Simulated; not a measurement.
Input file:

```yaml
crystal:
  periodic: [false, false, false]
  atoms:
    - {symbol: B, position_ang: [0.000000, 0.000000, 1.336918]}
    - {symbol: B, position_ang: [0.000000, 0.000000, -3.852082]}
    - {symbol: H, position_ang: [0.000000, 0.000000, 2.515165]}
basis:
  gaussian: {orbitals: "6-31++G**", fitting: {mean_field: def2-universal-jkfit}, point_charges: [{charge: 1.00, position_ang: [3.970, -0.224, -0.465]}]}
magnetization: {spin_polarized: true, initial_magnetization: 3}
correlation: {method: bccd, electrons: outside_noble_gas}
scf: {lower_state_search: off}
```

```sh
$ dft run in.yaml --threads 1 --pin off --events-out ev --progress --plain --max-ram 2393MiB
```

Log:

```
these checks for a lower state are left out or cut short: stability, starts, cluster_reference, orbital_swaps, neighbouring_geometries, increment
168 factors; integrals over basis functions are off by at most 2.5e-1 eV
mean field evaluation 1: about -1344.2335 eV, gradient 1.2e1 eV
mean field evaluation 2: about -1339.4428 eV, gradient 2.1e1 eV
mean field evaluation 4: about -1347.6767 eV, gradient 4.2e0 eV
mean field evaluation 8: about -1347.5917 eV, gradient 5.3e-1 eV
mean field evaluation 16: about -1350.7894 eV, gradient 2.6e-1 eV
mean field -1350.90827472 eV, -49.6449634176 hartree, gradient 1.2e-6 eV, S^2 3.755512; 0 other end points of the search recorded, 0 dependent functions left out
2 core orbitals not correlated: weight in the atoms' cores, before any rotation towards them, 1.000 or more for the frozen orbitals, at most 0.000 for the correlated occupied ones
reference -1350.90827472 eV, -49.6449634176 hartree; 5, 2 occupied and 37, 40 virtual orbitals, 168 factors
second order -2.11657265 eV of doubles, -0.00000000 eV of singles
cycle   1  -2.66955054 eV  change   -5.5e-1 eV  update   6.9e-2
cycle   2  -2.98641768 eV  change   -3.2e-1 eV  update   3.4e-2
cycle   3  -3.00464303 eV  change   -1.8e-2 eV  update   9.6e-3
cycle   4  -3.01024676 eV  change   -5.6e-3 eV  update   3.0e-3
cycle   5  -3.00689172 eV  change    3.4e-3 eV  update   1.1e-3
cycle   6  -3.00788124 eV  change   -9.9e-4 eV  update   3.8e-4
cycle   7  -3.00822015 eV  change   -3.4e-4 eV  update   1.8e-4
cycle   8  -3.00804343 eV  change    1.8e-4 eV  update   1.4e-4
cycle   9  -3.00802085 eV  change    2.3e-5 eV  update   1.3e-4
cycle  10  -3.00805949 eV  change   -3.9e-5 eV  update   1.3e-4
cycle  11  -3.00807873 eV  change   -1.9e-5 eV  update   1.2e-4
cycle  12  -3.00811441 eV  change   -3.6e-5 eV  update   1.1e-4
cycle  13  -3.00807697 eV  change    3.7e-5 eV  update   9.6e-5
cycle  14  -3.00806711 eV  change    9.9e-6 eV  update   7.2e-5
cycle  15  -3.00807737 eV  change   -1.0e-5 eV  update   5.3e-5
cycle  16  -3.00807636 eV  change    1.0e-6 eV  update   3.8e-5
cycle  17  -3.00806867 eV  change    7.7e-6 eV  update   2.3e-5
cycle  18  -3.00806311 eV  change    5.6e-6 eV  update   1.5e-5
cycle  19  -3.00806002 eV  change    3.1e-6 eV  update   1.2e-5
cycle  20  -3.00806509 eV  change   -5.1e-6 eV  update   7.5e-6
Total energy: -1353.91633981 eV, -49.7555077707 hartree
Checks for a lower state left out: stability, starts, cluster_reference, orbital_swaps, neighbouring_geometries, increment
```

Ran on 1 thread of Arm Neoverse V1, shared host: 0.66 s wall, 0.17 GiB peak host memory.
